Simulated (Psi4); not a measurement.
# SiH2F2 (SMILES F[SiH2]F): HSE06/aug-cc-pVDZ

What is the vertical ionisation energy of SiH2F2 at HSE06/aug-cc-pVDZ? 

The calculation is run with Psi4 1.11.

## 1. The molecule

SiH2F2: 5 atoms, total charge 0, spin state singlet. SMILES: `F[SiH2]F`. The coordinates come from a PBE0-D4/def2-TZVP relaxation.

Bond lengths: F1–Si2 1.586 Å, Si2–F3 1.586 Å, Si2–H4 1.474 Å, Si2–H5 1.474 Å. Angles: F1–Si2–F3 108.0°, F1–Si2–H4 108.5°, F1–Si2–H5 108.5°, F3–Si2–H4 108.5°, F3–Si2–H5 108.5°, H4–Si2–H5 114.6°.

## 2. Energy and gradient at HSE06/aug-cc-pVDZ

f2h2si.xyz reads:

```xyz
5
F2H2Si
F     -1.079010     0.538200     0.980720
Si    -0.005220    -0.000540    -0.054090
F      1.247630    -0.520590     0.766910
H     -0.590470    -1.138740    -0.786300
H      0.427070     1.121680    -0.907250
```

f2h2si_ase.py reads:

```python
import numpy as np
from ase.calculators.psi4 import Psi4
from ase.io import read

mol = read('f2h2si.xyz')
calc = Psi4(atoms=mol, method='hse06', basis='aug-cc-pVDZ', memory='2200MB', num_threads=1, charge=0, multiplicity=1, label='psi4-calc', reference='rks')
calc.psi4.set_options({'puream': True, 'e_convergence': 1e-09, 'd_convergence': 1e-08, 'scf_type': 'pk', 'dft_radial_points': 99, 'dft_spherical_points': 590})
mol.calc = calc

forces = mol.get_forces()
print(f'energy: {mol.get_potential_energy():.6f} eV')
print('forces / eV A^-1')
print(np.round(forces, 5))
```

Run with:

```sh
$ python f2h2si_ase.py
```

psi4-calc.dat:

```text
[...]
  Running in c1 symmetry.
[...]
  Nuclear repulsion =  118.741930693433218
[...]
  Multiplicity = 1
[...]
  Nalpha       = 17
  Nbeta        = 17
[...]
    Number of basis functions: 91
[...]
   @RKS iter   1:  -490.14115764958467   -3.68992e-01   5.61797e-03 ADIIS/DIIS
[...]
   @RKS iter  10:  -490.22790762888428   -2.21689e-12   3.12702e-09 DIIS
[...]
    Orbital Energies [Eh]
    ---------------------
    Doubly Occupied:
       1A    -66.355110     2A    -24.788006     3A    -24.788002
       4A     -5.408747     5A     -3.745379     6A     -3.743056
       7A     -3.740088     8A     -1.237734     9A     -1.219173
      10A     -0.594504    11A     -0.510161    12A     -0.490056
      13A     -0.485550    14A     -0.446690    15A     -0.434757
      16A     -0.421182    17A     -0.349109
[...]
  @RKS Final Energy:  -490.22790762888428
   => Energetics <=
    Nuclear Repulsion Energy =            118.7419306934332184
    One-Electron Energy =                -917.0801356842779342
    Two-Electron Energy =                 340.7129709795451049
    DFT Exchange-Correlation Energy =     -32.6026736175846636
    Empirical Dispersion Energy =           0.0000000000000000
    VV10 Nonlocal Energy =                  0.0000000000000000
    Total Energy =                       -490.2279076288842816
[...]
 Multipole Moments:
 ------------------------------------------------------------------------------------
     Multipole            Electronic (a.u.)      Nuclear  (a.u.)        Total (a.u.)
 ------------------------------------------------------------------------------------
 L = 1.  Multiply by 2.5417464519 to convert [e a0] to [Debye]
 Dipole X            :          0.2527501           -0.3127915           -0.0600414
 Dipole Y            :          0.0264065           -0.0326621           -0.0062556
 Dipole Z            :          2.6197077           -3.2418887           -0.6221810
 Magnitude           :                                                    0.6251026
[...]
  -Total Gradient:
     Atom            X                  Y                   Z
    ------   -----------------  -----------------  -----------------
       1        0.021724898131    -0.010954864915    -0.021961818933
       2        0.003436289797     0.000363258361     0.035659543021
       3       -0.025538441135     0.010553595281    -0.017614382207
       4        0.001738122779     0.003461446988     0.001772626797
       5       -0.001361094920    -0.003423457777     0.002141746923
[...]
```

On the terminal:

```text
energy: -13339.780834 eV
forces / eV A^-1
[[-1.11714  0.56332  1.12932]
 [-0.1767  -0.01868 -1.83369]
 [ 1.31324 -0.54269  0.90577]
 [-0.08938 -0.17799 -0.09115]
 [ 0.06999  0.17604 -0.11013]]
```

It took 39 s on 1 thread of Intel Xeon 6975P-C (Granite Rapids), shared host; peak memory 1.2 GiB.

## 3. The doublet cation, same level

f2h2si.in reads:

```
memory 2200 MB

molecule mol {
  1 2
  F     -2.03903339     1.01705060     1.85329220
  Si    -0.00986437    -0.00102045    -0.10221529
  F      2.35767900    -0.98377252     1.44924986
  H     -1.11582658    -2.15190673    -1.48589165
  H      0.80704534     2.11966800    -1.71445403
  units au
  symmetry c1
  no_reorient
  no_com
}

set basis aug-cc-pVDZ
set reference uks
set puream true
set e_convergence 1e-09
set d_convergence 1e-08
set scf_type pk
set dft_radial_points 99
set dft_spherical_points 590
set maxiter 100

energy_value, wavefunction = gradient('hse06', return_wfn=True)
oeprop(wavefunction, 'MULLIKEN_CHARGES', 'LOWDIN_CHARGES', 'DIPOLE')
print_variables()
```

Run with:

```sh
$ psi4 -i f2h2si.in -o f2h2si.out -n 1
```

f2h2si.out, cut to the lines that bear on the results:

```text
[...]
  Running in c1 symmetry.
[...]
  Nuclear repulsion =  118.741930786793503
[...]
  Multiplicity = 2
[...]
  Nalpha       = 17
  Nbeta        = 16
[...]
    Number of basis functions: 91
[...]
   @UKS iter   1:  -489.69009595340566    8.20694e-02   5.04363e-03 DIIS/ADIIS
[...]
   @UKS iter  12:  -489.76484727136540   -5.34328e-12   4.51348e-09 DIIS
[...]
   @S^2 Observed:                7.611049584E-01
[...]
  @UKS Final Energy:  -489.76484727136540
   => Energetics <=
    Nuclear Repulsion Energy =            118.7419307867935032
    One-Electron Energy =                -907.3211936451755264
    Two-Electron Energy =                 331.1094439374063541
    DFT Exchange-Correlation Energy =     -32.2950283503897921
    Empirical Dispersion Energy =           0.0000000000000000
    VV10 Nonlocal Energy =                  0.0000000000000000
    Total Energy =                       -489.7648472713653973
[...]
  -Total Gradient:
     Atom            X                  Y                   Z
    ------   -----------------  -----------------  -----------------
       1        0.009496151055    -0.004168307679     0.001985714372
       2       -0.005323912213    -0.000553327363    -0.055134598270
       3       -0.008944238038     0.004223610724     0.003684179940
       4        0.012217979660     0.022090372368     0.023563425108
       5       -0.007445965575    -0.021592345055     0.025901483305
[...]
 Multipole Moments:
 ------------------------------------------------------------------------------------
     Multipole            Electronic (a.u.)      Nuclear  (a.u.)        Total (a.u.)
 ------------------------------------------------------------------------------------
 L = 1.  Multiply by 2.5417464519 to convert [e a0] to [Debye]
 Dipole X            :         -2.5221712            2.4209281           -0.1012431
 Dipole Y            :         -0.2635466            0.2529777           -0.0105689
 Dipole Z            :        -26.1407556           25.0915188           -1.0492368
 Magnitude           :                                                    1.0541630
[...]
  Mulliken Charges: (a.u.)
   Center  Symbol    Alpha    Beta     Spin     Total
       1     F     4.78330  4.64689  0.13641 -0.43019
       2    SI     6.45802  6.37119  0.08683  1.17078
       3     F     4.78330  4.64688  0.13642 -0.43018
[...]
```

Run time: 49 s. Hardware: 1 thread of Intel Xeon 6975P-C (Granite Rapids), shared host; peak memory 1.2 GiB.

## 4. What came out

Level: HSE06/aug-cc-pVDZ.

| quantity | value |
| --- | --- |
| singlet SiH2F2: total energy | -490.22791 Eh |
| singlet SiH2F2: dipole moment | 1.59 D |
| singlet SiH2F2: HOMO energy | -9.50 eV |
| singlet SiH2F2: LUMO energy | -0.44 eV |
| singlet SiH2F2: HOMO–LUMO gap | 9.06 eV |
| singlet SiH2F2: largest force on an atom | 1.842 eV/Å |
| doublet cation: total energy | -489.76485 Eh |
| doublet cation: HOMO energy (highest over α and β) | -18.55 eV |
| doublet cation: LUMO energy (lowest over α and β) | -15.66 eV |
| doublet cation: ⟨S²⟩ | 0.761 |
| doublet cation: largest force on an atom | 2.848 eV/Å |
| vertical ionisation energy (to the doublet cation) | 12.601 eV |

What this shows: The vertical ionisation energy comes to 12.60 eV (1216 kJ/mol). The largest force (singlet SiH2F2) is 1.84 eV/Å: the shape isn't a stationary point for this species at this level. −ε(HOMO) before ionisation, 9.50 eV, is 3.10 eV below this ionisation energy. Mulliken charges (doublet cation) run from -0.43 on F1 to +1.17 on Si2; in a basis this large or diffuse they mean little.
